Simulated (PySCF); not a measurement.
Species: 2-chlorothiophene, C₄H₃ClS.
Atom-mapped SMILES: `[Cl:1][c:2]1[cH:3][cH:4][cH:5][s:6]1` (hydrogens: H7 on C3; H8 on C4; H9 on C5)

The same species was optimised twice, with GFN2-xTB and with PBE0-D3(BJ)/def2-SVP (PySCF), and the same property calculations (PySCF, gas phase) were run on both structures.

```json
{"coordinate": "C4–C5 (Å)", "GFN2-xTB": "1.355", "PBE0-D3(BJ)/def2-SVP": "1.369", "change": "+0.014"}
{"coordinate": "C2–C3 (Å)", "GFN2-xTB": "1.359", "PBE0-D3(BJ)/def2-SVP": "1.370", "change": "+0.011"}
{"coordinate": "C3–C4 (Å)", "GFN2-xTB": "1.414", "PBE0-D3(BJ)/def2-SVP": "1.423", "change": "+0.009"}
{"coordinate": "C2–S6 (Å)", "GFN2-xTB": "1.734", "PBE0-D3(BJ)/def2-SVP": "1.728", "change": "-0.006"}
{"coordinate": "Cl1–C2 (Å)", "GFN2-xTB": "1.709", "PBE0-D3(BJ)/def2-SVP": "1.711", "change": "+0.002"}
{"coordinate": "C5–S6 (Å)", "GFN2-xTB": "1.721", "PBE0-D3(BJ)/def2-SVP": "1.720", "change": "-0.001"}
{"coordinate": "C2–S6–C5 (°)", "GFN2-xTB": "90.4", "PBE0-D3(BJ)/def2-SVP": "91.2", "change": "+0.8"}
{"coordinate": "C4–C5–S6 (°)", "GFN2-xTB": "112.3", "PBE0-D3(BJ)/def2-SVP": "111.9", "change": "-0.4"}
{"coordinate": "C2–C3–C4 (°)", "GFN2-xTB": "112.0", "PBE0-D3(BJ)/def2-SVP": "111.7", "change": "-0.3"}
{"coordinate": "Cl1–C2–S6 (°)", "GFN2-xTB": "120.8", "PBE0-D3(BJ)/def2-SVP": "120.5", "change": "-0.3"}
{"coordinate": "Cl1–C2–C3 (°)", "GFN2-xTB": "126.9", "PBE0-D3(BJ)/def2-SVP": "127.2", "change": "+0.3"}
{"coordinate": "C3–C4–C5 (°)", "GFN2-xTB": "113.0", "PBE0-D3(BJ)/def2-SVP": "112.9", "change": "-0.1"}
{"coordinate": "C3–C2–S6 (°)", "GFN2-xTB": "112.3", "PBE0-D3(BJ)/def2-SVP": "112.3", "change": "0.0"}
```

Rotational constants: A = 5388, B = 1881, C = 1394 MHz (GFN2-xTB) against A = 5382, B = 1872, C = 1389 MHz (PBE0-D3(BJ)/def2-SVP). Point groups within 0.08 Å: Cs and Cs.

On the GFN2-xTB structure: HOMO (eV) -6.86 [PBE0/pcSseg-1]; LUMO (eV) -0.75 [PBE0/pcSseg-1]; dipole (D) 1.62 [PBE0/pcSseg-1]; GIAO shielding of Cl1 (ppm) 753.1 [PBE0/pcSseg-1]; GIAO shielding of C2 (ppm) 39.4 [PBE0/pcSseg-1]; GIAO shielding of C3 (ppm) 55.6 [PBE0/pcSseg-1]; GIAO shielding of C4 (ppm) 56.5 [PBE0/pcSseg-1]; GIAO shielding of C5 (ppm) 54.5 [PBE0/pcSseg-1]; GIAO shielding of S6 (ppm) 255.3 [PBE0/pcSseg-1].

**Question.** What do these properties become on the PBE0-D3(BJ)/def2-SVP structure?

**Answer.** 
```
                                    property          level  on GFN2-xTB  on PBE0-D3(BJ)/def2-SVP  change
                                   HOMO (eV)  PBE0/pcSseg-1        -6.86                    -6.85   +0.01
                                   LUMO (eV)  PBE0/pcSseg-1        -0.75                    -0.77   -0.02
                                  dipole (D)  PBE0/pcSseg-1         1.62                     1.60   -0.02
energy, GFN2-xTB geometry as zero (kcal/mol)  PBE0/pcSseg-1          0.0                     -0.2    -0.2
                 GIAO shielding of Cl1 (ppm)  PBE0/pcSseg-1        753.1                    751.9    -1.2
                  GIAO shielding of C2 (ppm)  PBE0/pcSseg-1         39.4                     39.0    -0.4
                  GIAO shielding of C3 (ppm)  PBE0/pcSseg-1         55.6                     53.3    -2.3
                  GIAO shielding of C4 (ppm)  PBE0/pcSseg-1         56.5                     53.5    -3.0
                  GIAO shielding of C5 (ppm)  PBE0/pcSseg-1         54.5                     53.1    -1.4
                  GIAO shielding of S6 (ppm)  PBE0/pcSseg-1        255.3                    255.0    -0.3
```

The heavy atoms differ by 0.010 Å rms after alignment. Among bonds between heavy atoms C4–C5 changes most (+0.014 Å). Changes are differences of the printed values. Neither structure is proved a minimum here.

Wall time of the runs with 9 atoms in the input: PBE0/pcSseg-1 NMR shielding (2 runs), 11 to 12 s each; PBE0-D3(BJ)/def2-SVP geometry optimisation, 25 s. They ran on one thread (processor not recorded). The times give a sense of scale, and aren't a controlled comparison.
